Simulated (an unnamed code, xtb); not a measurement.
## Relative energy of two isomers of C5H12O

Structure I: `CC(C)(C)CO`, a singlet. Structure II: `CCC(C)(C)O`, a singlet. Both are isolated molecules in the gas phase, relaxed with r2SCAN-D4/def2-SVP; the shapes shown needn't be the lowest conformers.

I (Å):

```xyz
18

C    -1.8794   -0.7158   -0.7979
C    -0.6512   -0.3041    0.0205
C    -0.5641   -1.1593    1.2911
C    -0.7331    1.1773    0.3993
C     0.6188   -0.5134   -0.8278
O     0.8109   -1.8429   -1.2588
H    -1.9964   -0.0702   -1.6844
H    -2.8011   -0.6390   -0.1980
H    -1.7746   -1.7535   -1.1500
H     0.3316   -0.9072    1.8850
H    -1.4461   -1.0025    1.9330
H    -0.5301   -2.2353    1.0492
H     0.1389    1.4879    0.9993
H    -0.7706    1.8160   -0.4990
H    -1.6388    1.3819    0.9934
H     0.5443    0.0979   -1.7439
H     1.4975   -0.1387   -0.2590
H     1.0180   -2.3744   -0.4796
```

II (Å):

```xyz
18

C    -1.2285   -2.6958    0.2514
C    -0.4551   -1.6788    1.0817
C    -0.2349   -0.3214    0.3986
C    -1.5551    0.3609    0.0310
C     0.5999    0.5862    1.3053
O     0.5036   -0.6124   -0.7918
H    -1.2374   -3.6791    0.7467
H    -0.7614   -2.8135   -0.7377
H    -2.2778   -2.3967    0.0998
H    -0.9577   -1.5035    2.0493
H     0.5455   -2.0829    1.3153
H    -2.1203   -0.2470   -0.6905
H    -2.1856    0.5305    0.9189
H    -1.3620    1.3437   -0.4326
H     1.5626    0.1060    1.5383
H     0.8082    1.5478    0.8055
H     0.0786    0.8067    2.2507
H     0.6260    0.2231   -1.2625
```

Energies in hartree; the thermal terms are from GFN2-xTB frequencies at re-optimised GFN2-xTB minima (ideal gas, soft modes damped towards free rotors, one conformer each, 298.15 K, 1 atm) and include the zero-point energy:

```
                              I           II
E, CCSD(T)/def2-SVP  −272.007580  −272.012260
    E, MP2/def2-SVP  −271.905909  −271.910291
  E, MP2/def2-TZVPP  −272.423451  −272.427540
  zero-point energy     0.161973     0.161636
       H(298 K) − E     0.171040     0.170799
       G(298 K) − E     0.130780     0.130313
```

Problem. Correct the CCSD(T) difference for the basis set by the MP2 change, then work out ΔE, ΔE₀, ΔH and ΔG for I → II in kJ/mol (1 Eh = 2625.50 kJ/mol) and the equilibrium ratio [II]/[I].

Solution. 1. Differences II − I: CCSD(T) −0.004680, MP2 in the small set −0.004382, MP2 in the large set −0.004089 Eh.
2. ΔE = −0.004680 + (−0.004089 − (−0.004382)) = −0.004387 Eh = −11.52 kJ/mol.
3. ΔE₀ = ΔE + ΔZPE = −0.004387 + (−0.000337) Eh = −12.40 kJ/mol.
4. ΔH = ΔE + (−0.000241) Eh = −12.15 kJ/mol.
5. ΔG = ΔE + (−0.000467) Eh = −12.74 kJ/mol, so ΔS = (ΔH − ΔG)/T = +2.0 J/(mol K).
6. kT = 0.9442 mEh, so K = [II]/[I] = exp(−ΔG/kT) = exp(+5.14) ≈ 170.

Structure II is favoured at this temperature. An error of 4 kJ/mol in ΔG would change K by a factor of 5. Mirror images and further conformers aren't counted.

As drawn, both hold the same kinds of bond in the same numbers.

Other levels gave ΔE = −4.8 (GFN2-xTB); −14.4 (HF/STO-3G, GFN2-xTB geometries); −14.4 (r2SCAN-D4/def2-SVP//GFN2-xTB); −14.5 (r2SCAN-D4/def2-SVP); −15.4 (HF/def2-SVP); −11.5 (MP2/def2-SVP); −12.3 (CCSD(T)/def2-SVP) kJ/mol. The correlated steps freeze 6 core orbitals. Programs: unnamed code, xtb 6.7.1.

Wall-clock times with 18 atoms in the input: unnamed code (10 runs), 0.3 to 32 s each. They ran on 2 threads of Intel Xeon Platinum 8375C (Ice Lake). Each time covers all that its run computed. The hosts were shared, so the times are rough. The unnamed code was a development build.
